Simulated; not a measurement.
A search over several starts for the lowest SCF solution of C4H5⁺ at the given spin, in a small basis.

```yaml
crystal:
  periodic: [false, false, false]
  atoms:
    - {symbol: C, position_ang: [-1.372059, 0.323201, -0.450849]}
    - {symbol: C, position_ang: [-0.092916, -0.040505, -0.051088]}
    - {symbol: C, position_ang: [1.137563, 0.253260, 0.670499]}
    - {symbol: C, position_ang: [-0.855487, -0.876226, -0.855272]}
    - {symbol: H, position_ang: [1.818076, -0.615700, 0.717140]}
    - {symbol: H, position_ang: [-2.206569, 1.041102, -0.450577]}
    - {symbol: H, position_ang: [-0.976484, -1.816630, -1.414319]}
    - {symbol: H, position_ang: [1.648483, 1.095335, 0.148978]}
    - {symbol: H, position_ang: [0.899382, 0.636164, 1.685469]}
basis:
  gaussian: {orbitals: def2-SVP, initial_orbitals: start.molden}
total_charge: 1
hamiltonian: {xc: pbe0, dispersion: d4}
output: {orbitals: {seedname: orbitals}}
```

The file start.molden holds the orbitals of an earlier run on this structure, at another level or in another basis.

```sh
$ dft run in.yaml --threads 4 --pin off --events-out ev --progress --plain --max-ram 3916MiB
```

Shortened log:

```
Functional definition: PBE0
922 factors; their error is unknown
mean field evaluation 1: about -4097.0523 eV, gradient 1.2e2 eV
mean field evaluation 2: about -4145.3682 eV, gradient 8.3e1 eV
mean field evaluation 4: about -4211.3209 eV, gradient 7.2e0 eV
mean field evaluation 8: about -4211.5254 eV, gradient 1.9e-4 eV
mean field evaluation 16: about -4211.5417 eV, gradient 1.7e-1 eV
mean field -4211.52536154 eV, -154.7707023620 hartree, gradient 1.3e-5 eV, S^2 0.000000; 1 other end points of the search recorded, 0 dependent functions left out
reference -4211.52538234 eV, -154.7707031264 hartree; 14, 14 occupied and 67, 67 virtual orbitals, 922 factors
Total energy: -4211.61986751 eV, -154.7741753924 hartree
```

It took 0.65 s on 4 threads of Arm Neoverse V2 on a shared host.

The structure comes from a short search, and lower isomers may exist.
